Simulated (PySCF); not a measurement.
Molecule: `CC(C)(C)N`, C$_{4}$H$_{11}$N.

Cartesian coordinates in Å; atom numbers follow the order of the lines, from 1:
```xyz
16

C    -0.8334   -1.0971   -0.4791
C     0.0032    0.0441    0.1239
C    -0.3482    1.3625   -0.5688
C     1.4935   -0.2545   -0.0529
N    -0.2431    0.2193    1.5522
H    -1.8965   -0.9045   -0.3392
H    -0.6397   -1.1928   -1.5444
H    -0.5889   -2.0440    0.0003
H    -1.4124    1.5685   -0.4766
H     0.2014    2.1759   -0.1036
H    -0.0931    1.3192   -1.6242
H     1.7505   -0.3053   -1.1073
H     1.7513   -1.2033    0.4136
H     2.0795    0.5306    0.4165
H    -1.2236    0.4185    1.7202
H    -0.0082   -0.6280    2.0581
```

Frames of a GFN2-xTB Langevin trajectory at 300 K; GIAO PBE0/pcSseg-1 shieldings in PySCF 2.14, gas phase, non-relativistic; equivalent atoms averaged within each frame.

References, each an isolated molecule treated in the same way: 13C (186.93 ppm) and 1H (31.72 ppm) vs TMS; 15N (267.73 ppm) vs NH3. The references are static minima.

Problem. How do the shifts (ppm) fluctuate along the trajectory?

Solution. 
```tsv
time (fs)	C2	C1/C3/C4	N5	H6/H7/H8/H9/H10/H11/H12/H13/H14	H15/H16
optimised geometry	49.0	34.4	73.9	1.14	0.62
250	49.0	37.1	72.1	1.59	0.47
425	50.5	37.9	85.0	1.44	2.44
625	51.3	32.3	96.0	1.13	2.30
800	48.2	33.9	70.8	1.09	0.89
1000	49.5	31.4	76.0	0.56	1.19
mean of frames	49.7	34.5	80.0	1.16	1.46
standard deviation	1.2	2.9	10.5	0.40	0.87
```

5 frames give an uncertainty of the mean of about the standard deviation over 2.2 at best, since frames this close in time may not be independent; classical motion lacks zero-point vibration, and the reference would need the same averaging.

Time and hardware: 6 timed runs behind this (PBE0/pcSseg-1 NMR shielding; inputs of 16 atoms) took 10 to 24 s of wall time each (median 11 s), on one thread of Arm Neoverse V1 (where recorded). Some hosts were shared, so the times are rough.
